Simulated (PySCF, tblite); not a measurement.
# C4H11N: protonation, NMR shifts

Wanted: protonation, NMR shifts for C4H11N (`CC(C)CN`).

Programs: tblite 0.8.0 and PySCF 2.14.0, with routines of our own; each step states its level. All values are computed. Atoms count from 0.

## 1. The system as given

16 atoms, charge 0, multiplicity 1; geometry from: start built from the parent or by distance geometry.

## 2. Geometry optimisation with GFN2-xTB

What the job is given:

```
{"job": {"kind": "relax", "xc": "GFN2-xTB", "basis": "xTB"}, "charge": 0, "multiplicity": 1}
C     -1.158800     0.882400    -0.978500
C     -0.280200     0.375100     0.121500
C     -1.004700    -0.681000     0.981800
C      1.025600    -0.185600    -0.476200
N      1.967900    -0.621100     0.588200
H     -1.476000     0.083000    -1.667400
H     -2.088700     1.333900    -0.571300
H     -0.654900     1.673000    -1.550700
H     -0.010900     1.206700     0.795700
H     -1.283100    -1.558000     0.385000
H     -0.434100    -1.007200     1.829400
H     -1.963800    -0.260700     1.369700
H      1.498100     0.561600    -1.066100
H      0.811400    -1.061000    -1.107300
H      2.831500    -0.906000     0.139100
H      2.205400     0.182800     1.184200
```

Started as:

```console
OMP_NUM_THREADS=1 python redox_run.py task.json out
```

This one command runs all jobs of the session in turn.

Log:

```text
step      E/eV     max force
  0    -464.74778    1.544
  1    -464.83376    0.356
  2    -464.84261    0.284
  3    -464.85090    0.202
  4    -464.85531    0.182
  5    -464.85913    0.124
  6    -464.86150    0.122
  7    -464.86386    0.121
  8    -464.86544    0.101
  9    -464.86634    0.067
 10    -464.86692    0.065
 11    -464.86768    0.074
 12    -464.86876    0.095
 13    -464.86994    0.081
 14    -464.87089    0.070
 15    -464.87163    0.068
 16    -464.87234    0.066
 17    -464.87294    0.067
 18    -464.87335    0.045
 19    -464.87359    0.045
 20    -464.87381    0.042
 21    -464.87409    0.049
 22    -464.87441    0.055
 23    -464.87471    0.046
 24    -464.87498    0.038
 25    -464.87522    0.044
 26    -464.87543    0.045
 27    -464.87561    0.037
 28    -464.87577    0.029
 29    -464.87591    0.038
 30    -464.87604    0.031
 31    -464.87612    0.027
 32    -464.87620    0.021
 33    -464.87627    0.030
 34    -464.87636    0.032
 35    -464.87645    0.027
 36    -464.87653    0.024
 37    -464.87660    0.023
 38    -464.87670    0.030
 39    -464.87680    0.028
 40    -464.87687    0.021
 41    -464.87691    0.016
 42    -464.87695    0.018
 43    -464.87700    0.020
 44    -464.87704    0.018
 45    -464.87709    0.016
 46    -464.87714    0.018
 47    -464.87719    0.018
 48    -464.87723    0.015
 49    -464.87726    0.013
 50    -464.87729    0.012
 51    -464.87731    0.011
 52    -464.87732    0.010
```

Step by step: (not every step is listed)

| step | energy from step 0 (eV) | largest force (eV/Å) |
| --- | --- | --- |
| 0 | 0.0000 | 1.5438 |
| 1 | -0.0860 | 0.3560 |
| 2 | -0.0948 | 0.2843 |
| 3 | -0.1031 | 0.2023 |
| 4 | -0.1075 | 0.1821 |
| 5 | -0.1114 | 0.1240 |
| 6 | -0.1137 | 0.1218 |
| 7 | -0.1161 | 0.1214 |
| 8 | -0.1177 | 0.1008 |
| 11 | -0.1199 | 0.0736 |
| 14 | -0.1231 | 0.0699 |
| 17 | -0.1252 | 0.0673 |
| 20 | -0.1260 | 0.0421 |
| 23 | -0.1269 | 0.0463 |
| 26 | -0.1277 | 0.0447 |
| 29 | -0.1281 | 0.0382 |
| 32 | -0.1284 | 0.0205 |
| 35 | -0.1287 | 0.0272 |
| 38 | -0.1289 | 0.0299 |
| 41 | -0.1291 | 0.0157 |
| 44 | -0.1293 | 0.0177 |
| 47 | -0.1294 | 0.0177 |
| 48 | -0.1295 | 0.0147 |
| 49 | -0.1295 | 0.0135 |
| 50 | -0.1295 | 0.0121 |
| 51 | -0.1295 | 0.0107 |
| 52 | -0.1295 | 0.0096 |

Distances of close pairs at the start and the end, largest changes first:

| bond | before (Å) | after (Å) | change (Å) |
| --- | --- | --- | --- |
| C3–H12 | 1.063 | 1.105 | +0.042 |
| C3–N4 | 1.487 | 1.455 | -0.032 |
| C0–C1 | 1.496 | 1.526 | +0.030 |
| C2–H11 | 1.117 | 1.088 | -0.029 |
| C0–H6 | 1.111 | 1.087 | -0.024 |
| C1–C2 | 1.543 | 1.526 | -0.017 |
| C0–H5 | 1.102 | 1.088 | -0.014 |
| C2–H10 | 1.073 | 1.086 | +0.014 |

The final coordinates are the input of the step that follows.

## 3. Vibrational analysis with GFN2-xTB

What the job is given:

```
{"job": {"kind": "ir", "xc": "GFN2-xTB", "basis": "xTB"}, "charge": 0, "multiplicity": 1}
C     -1.181285     0.894334    -0.990043
C     -0.277604     0.385285     0.129334
C     -0.990779    -0.679122     0.957338
C      1.025553    -0.176688    -0.448076
N      1.920611    -0.590673     0.621826
H     -1.447240     0.079989    -1.660921
H     -2.096828     1.310281    -0.576204
H     -0.683655     1.668727    -1.570180
H     -0.022316     1.226365     0.785374
H     -1.316490    -1.496449     0.317577
H     -0.312841    -1.077486     1.706529
H     -1.863156    -0.259260     1.453021
H      1.474843     0.578347    -1.117572
H      0.800654    -1.062844    -1.048507
H      2.766525    -0.995977     0.236682
H      2.188809     0.213059     1.181000
```

Log:

```text
mode    cm-1     km/mol
  1     113.0      3.48
  2     201.6      0.17
  3     221.2      0.83
  4     249.4     24.50
  5     266.7     25.89
  6     349.3      0.14
  7     434.0      3.09
  8     471.5      1.95
  9     850.1     15.31
 10     885.3     43.91
 11     948.0      0.61
 12     957.8     49.67
 13     979.4     12.06
 14    1005.6     29.65
 15    1055.4     21.74
 16    1115.1     17.56
 17    1159.9      5.63
 18    1190.3      1.91
 19    1220.5      0.78
 20    1268.6     14.32
 21    1314.5      8.16
 22    1339.8      9.02
 23    1373.1      4.30
 24    1404.1      4.51
 25    1419.1      3.74
 26    1486.6      2.32
 27    1493.1      0.57
 28    1500.0      0.63
 29    1505.3      2.34
 30    1508.3      4.45
 31    1565.9     29.48
 32    2805.3    125.14
 33    2915.7     47.13
 34    2959.3     51.78
 35    3025.4     26.99
 36    3028.4      7.21
 37    3031.9     86.12
 38    3034.3     47.86
 39    3039.2     48.13
 40    3058.3     19.93
 41    3382.8     12.74
 42    3417.1     13.39
ZPE 386.097  H(298)-E 406.801  G(298)-E 308.055 kJ/mol  S 331.19 J/(mol K)
```

Which atoms move in the most intense modes:

| cm⁻¹ | km/mol | atoms |
| --- | --- | --- |
| 885 | 43.9 | H15 24 %, H13 20 %, H12 14 %, C3 12 % |
| 958 | 49.7 | H10 19 %, H14 15 %, C2 13 % |
| 2805 | 125.1 | H12 93 % |
| 2916 | 47.1 | H8 92 % |
| 2959 | 51.8 | H13 91 % |
| 3032 | 86.1 | H11 42 %, H5 28 %, H9 13 % |
| 3034 | 47.9 | H9 54 %, H11 19 %, H7 11 %, H6 11 % |
| 3039 | 48.1 | H6 64 %, H5 11 % |

## 4. Geometry optimisation at PBE0-D3(BJ)/def2-SVP

The job, as its differences from that of step 3:

```diff
@@ -1,2 +1,2 @@
-{"job": {"kind": "ir", "xc": "GFN2-xTB", "basis": "xTB"}, "charge": 0, "multiplicity": 1}
+{"job": {"xc": "PBE0", "basis": "def2-SVP", "d3": "d3bj", "grid": 1, "kind": "geom"}, "charge": 0, "multiplicity": 1}
 C     -1.181285     0.894334    -0.990043
```

Log:

```text
step   0  E = -213.39291217  max force = 0.014984
step   1  E = -213.39442783  max force = 0.002506
step   2  E = -213.39445392  max force = 0.000158
step   3  E = -213.39445428  max force = 0.000159
optimisation converged
```

Wall time 22 s (1 thread of Arm Neoverse V1, shared host); peak memory 0.51 GiB.

Along the way:

| step | energy from step 0 (eV) | largest force component (eV/Å) |
| --- | --- | --- |
| 0 | 0.0000 | 0.7705 |
| 1 | -0.0412 | 0.1289 |
| 2 | -0.0420 | 0.0081 |
| 3 | -0.0420 | 0.0082 |

Distances of close pairs at the start and the end, largest changes first:

| bond | before (Å) | after (Å) | change (Å) |
| --- | --- | --- | --- |
| C2–H9 | 1.088 | 1.103 | +0.015 |
| C0–H5 | 1.088 | 1.103 | +0.015 |
| C0–H7 | 1.088 | 1.102 | +0.014 |
| C2–H11 | 1.088 | 1.101 | +0.013 |
| C0–H6 | 1.087 | 1.101 | +0.013 |
| C2–H10 | 1.086 | 1.099 | +0.013 |
| C3–H13 | 1.094 | 1.105 | +0.011 |
| C1–H8 | 1.097 | 1.108 | +0.011 |

The end geometry stands in the next job.

| at the end point | value |
| --- | --- |
| point group (found at 0.08 Å tolerance) | C1 |
| rotational constants (GHz, main isotopes) | 7.505, 3.469, 2.646 |
| dipole moment (D) | 1.37 |

## 5. Harmonic vibrations (C4H11N): PBE0-D3(BJ)/def2-SVP

What the job is given:

```
{"job": {"xc": "PBE0", "basis": "def2-SVP", "d3": "d3bj", "grid": 2, "kind": "hessian"}, "charge": 0, "multiplicity": 1}
C     -1.187704     0.873488    -0.993636
C     -0.292514     0.363328     0.127906
C     -0.991209    -0.692070     0.975032
C      1.032551    -0.155464    -0.430929
N      1.946190    -0.544778     0.624561
H     -1.452562     0.056566    -1.685900
H     -2.127715     1.287449    -0.597677
H     -0.694243     1.662902    -1.582632
H     -0.050033     1.222212     0.784445
H     -1.317384    -1.537898     0.346162
H     -0.305718    -1.087116     1.737645
H     -1.883805    -0.282558     1.473017
H      1.441311     0.610877    -1.125529
H      0.823161    -1.045618    -1.051401
H      2.773645    -0.993912     0.240597
H      2.272628     0.277466     1.129384
```

Log:

```text
coarse grid: 12232 points
cycle   1  E = -213.3189801281  dE =  2.171e-01  |g| = 4.258e-01  |ddm| = 3.713e+00
cycle   2  E = -213.3064955626  dE =  1.248e-02  |g| = 4.954e-01  |ddm| = 1.000e+00
cycle   3  E = -213.3671417057  dE = -6.065e-02  |g| = 3.183e-02  |ddm| = 5.402e-01
cycle   4  E = -213.3673068334  dE = -1.651e-04  |g| = 1.645e-02  |ddm| = 4.505e-02
cycle   5  E = -213.3673671349  dE = -6.030e-05  |g| = 3.501e-03  |ddm| = 1.936e-02
cycle   6  E = -213.3673699201  dE = -2.785e-06  |g| = 7.285e-04  |ddm| = 4.405e-03
final grid: 114920 points
cycle   7  E = -213.3944321868  dE = -2.790e-05  |g| = 8.429e-03  |ddm| = 3.023e-02
cycle   8  E = -213.3944249437  dE =  7.243e-06  |g| = 1.004e-02  |ddm| = 1.911e-02
cycle   9  E = -213.3944508815  dE = -2.594e-05  |g| = 4.108e-04  |ddm| = 1.049e-02
cycle  10  E = -213.3944509164  dE = -3.485e-08  |g| = 1.458e-04  |ddm| = 5.321e-04
cycle  11  E = -213.3944509212  dE = -4.851e-09  |g| = 2.741e-05  |ddm| = 1.688e-04
cycle  12  E = -213.3944509214  dE = -1.673e-10  |g| = 1.008e-05  |ddm| = 4.840e-05
cycle  13  E = -213.3944509214  dE = -2.262e-11  |g| = 1.668e-06  |ddm| = 1.119e-05
converged SCF energy = -213.3944509214

mode    cm-1
  1     133.4
  2     228.1
  3     234.6
  4     255.7
  5     276.5
  6     354.8
  7     432.6
  8     494.4
  9     799.1
 10     845.4
 11     913.5
 12     925.8
 13     958.8
 14     986.2
 15    1062.2
 16    1134.0
 17    1167.2
 18    1199.2
 19    1241.0
 20    1307.2
 21    1343.4
 22    1353.0
 23    1390.2
 24    1397.2
 25    1423.6
 26    1457.4
 27    1459.6
 28    1471.8
 29    1483.7
 30    1489.6
 31    1634.0
 32    2958.5
 33    3017.7
 34    3043.2
 35    3046.9
 36    3067.1
 37    3131.8
 38    3134.9
 39    3145.6
 40    3169.2
 41    3541.1
 42    3628.4
ZPE 393.199  H(298)-E 413.620  G(298)-E 315.632 kJ/mol  S 328.65 J/(mol K)
```

Run time: 5.6 min. Hardware: 1 thread of Arm Neoverse V1, shared host; peak memory 1.8 GiB.

Zero-point energy 393.20 kJ/mol (xTB gave 386.10).

## 6. Single point (C₄H₁₁N): wB97X-D3(BJ)/def2-TZVP

Geometry: PBE0-D3(BJ)/def2-SVP.

The job, as its differences from that of step 5:

```diff
@@ -1,2 +1,2 @@
-{"job": {"xc": "PBE0", "basis": "def2-SVP", "d3": "d3bj", "grid": 2, "kind": "hessian"}, "charge": 0, "multiplicity": 1}
+{"job": {"kind": "sp", "xc": "wB97X", "basis": "def2-TZVP", "d3": "d3bj", "grid": 2}, "charge": 0, "multiplicity": 1}
 C     -1.187704     0.873488    -0.993636
```

Log:

```text
coarse grid: 12232 points
cycle   1  E = -213.9887479730  dE =  4.682e-01  |g| = 3.252e-01  |ddm| = 2.569e+00
cycle   2  E = -214.0060499451  dE = -1.730e-02  |g| = 2.297e-01  |ddm| = 4.771e-01
cycle   3  E = -214.0161640260  dE = -1.011e-02  |g| = 4.083e-02  |ddm| = 1.842e-01
cycle   4  E = -214.0165411556  dE = -3.771e-04  |g| = 1.114e-02  |ddm| = 4.677e-02
cycle   5  E = -214.0165703423  dE = -2.919e-05  |g| = 3.406e-03  |ddm| = 1.356e-02
cycle   6  E = -214.0165735233  dE = -3.181e-06  |g| = 6.467e-04  |ddm| = 4.934e-03
final grid: 114920 points
cycle   7  E = -213.9986248386  dE = -5.464e-05  |g| = 3.191e-03  |ddm| = 3.749e-02
cycle   8  E = -213.9986264320  dE = -1.593e-06  |g| = 2.141e-03  |ddm| = 6.049e-03
cycle   9  E = -213.9986274732  dE = -1.041e-06  |g| = 2.859e-04  |ddm| = 1.638e-03
cycle  10  E = -213.9986275039  dE = -3.065e-08  |g| = 1.095e-04  |ddm| = 7.232e-04
cycle  11  E = -213.9986275074  dE = -3.504e-09  |g| = 3.311e-05  |ddm| = 1.584e-04
converged SCF energy = -213.9986275074
```

Run time: 13 s. Hardware: 1 thread of Arm Neoverse V1, shared host; peak memory 0.74 GiB.

## 7. Relaxing the molecule with GFN2-xTB

This step treats C₄H₁₂N+, `CC(C)C[NH3+]`.

What the job is given:

```
{"job": {"kind": "relax", "xc": "GFN2-xTB", "basis": "xTB"}, "charge": 1, "multiplicity": 1}
C     -1.171500     0.867400    -0.998900
C     -0.303200     0.372000     0.104900
C     -0.973800    -0.699700     0.978200
C      1.030100    -0.140800    -0.451500
N      1.943000    -0.548600     0.635900
H     -1.463600     0.054800    -1.694700
H     -2.127300     1.293300    -0.608700
H     -0.682800     1.671900    -1.577600
H     -0.041000     1.215400     0.783200
H     -1.326700    -1.540600     0.351500
H     -0.312600    -1.091100     1.730800
H     -1.892300    -0.289300     1.472900
H      1.430100     0.613200    -1.108900
H      0.830600    -1.047500    -1.060300
H      2.766200    -0.977000     0.241100
H      2.266300     0.279400     1.150400
H      1.553700    -1.326900     1.180100
```

Log:

```text
step      E/eV     max force
  0    -467.04559    1.776
  1    -467.18455    0.729
  2    -467.22140    0.581
  3    -467.26186    0.348
  4    -467.27260    0.279
  5    -467.27991    0.162
  6    -467.28176    0.092
  7    -467.28312    0.086
  8    -467.28466    0.122
  9    -467.28644    0.123
 10    -467.28768    0.070
 11    -467.28844    0.056
 12    -467.28904    0.061
 13    -467.28969    0.078
 14    -467.29029    0.066
 15    -467.29078    0.059
 16    -467.29122    0.042
 17    -467.29166    0.059
 18    -467.29203    0.051
 19    -467.29229    0.039
 20    -467.29250    0.037
 21    -467.29271    0.037
 22    -467.29294    0.036
 23    -467.29318    0.038
 24    -467.29342    0.037
 25    -467.29371    0.041
 26    -467.29406    0.046
 27    -467.29442    0.044
 28    -467.29475    0.048
 29    -467.29503    0.047
 30    -467.29527    0.034
 31    -467.29546    0.028
 32    -467.29560    0.031
 33    -467.29573    0.035
 34    -467.29588    0.033
 35    -467.29604    0.037
 36    -467.29618    0.033
 37    -467.29632    0.027
 38    -467.29646    0.025
 39    -467.29659    0.029
 40    -467.29670    0.024
 41    -467.29679    0.021
 42    -467.29686    0.021
 43    -467.29692    0.017
 44    -467.29696    0.014
 45    -467.29698    0.013
 46    -467.29700    0.012
 47    -467.29702    0.012
 48    -467.29704    0.012
 49    -467.29706    0.013
 50    -467.29708    0.013
 51    -467.29711    0.018
 52    -467.29714    0.019
 53    -467.29718    0.018
 54    -467.29723    0.015
 55    -467.29728    0.019
 56    -467.29734    0.025
 57    -467.29742    0.031
 58    -467.29753    0.025
 59    -467.29762    0.025
 60    -467.29769    0.020
 61    -467.29773    0.018
 62    -467.29778    0.016
 63    -467.29782    0.012
 64    -467.29785    0.012
 65    -467.29787    0.011
 66    -467.29789    0.009
```

Step by step: (not every step is listed)

| step | energy from step 0 (eV) | largest force (eV/Å) |
| --- | --- | --- |
| 0 | 0.0000 | 1.7762 |
| 1 | -0.1390 | 0.7288 |
| 2 | -0.1758 | 0.5808 |
| 3 | -0.2163 | 0.3483 |
| 4 | -0.2270 | 0.2793 |
| 5 | -0.2343 | 0.1625 |
| 6 | -0.2362 | 0.0919 |
| 7 | -0.2375 | 0.0856 |
| 8 | -0.2391 | 0.1221 |
| 13 | -0.2441 | 0.0777 |
| 18 | -0.2464 | 0.0507 |
| 23 | -0.2476 | 0.0378 |
| 28 | -0.2492 | 0.0483 |
| 33 | -0.2501 | 0.0347 |
| 38 | -0.2509 | 0.0251 |
| 43 | -0.2513 | 0.0166 |
| 48 | -0.2514 | 0.0117 |
| 53 | -0.2516 | 0.0185 |
| 58 | -0.2519 | 0.0254 |
| 61 | -0.2521 | 0.0177 |
| 62 | -0.2522 | 0.0156 |
| 63 | -0.2522 | 0.0124 |
| 64 | -0.2523 | 0.0121 |
| 65 | -0.2523 | 0.0109 |
| 66 | -0.2523 | 0.0094 |

Close pairs (by a distance rule), those that changed most:

| bond | before (Å) | after (Å) | change (Å) |
| --- | --- | --- | --- |
| C0–C1 | 1.489 | 1.527 | +0.038 |
| C2–H11 | 1.121 | 1.086 | -0.035 |
| C0–H6 | 1.117 | 1.085 | -0.031 |
| C0–H5 | 1.109 | 1.086 | -0.023 |
| C3–H13 | 1.110 | 1.091 | -0.019 |
| C2–H9 | 1.107 | 1.088 | -0.019 |
| C1–H8 | 1.114 | 1.095 | -0.019 |
| C0–H7 | 1.105 | 1.086 | -0.019 |

The end geometry stands in the next job.

(Part 1 of 3 ends here.)
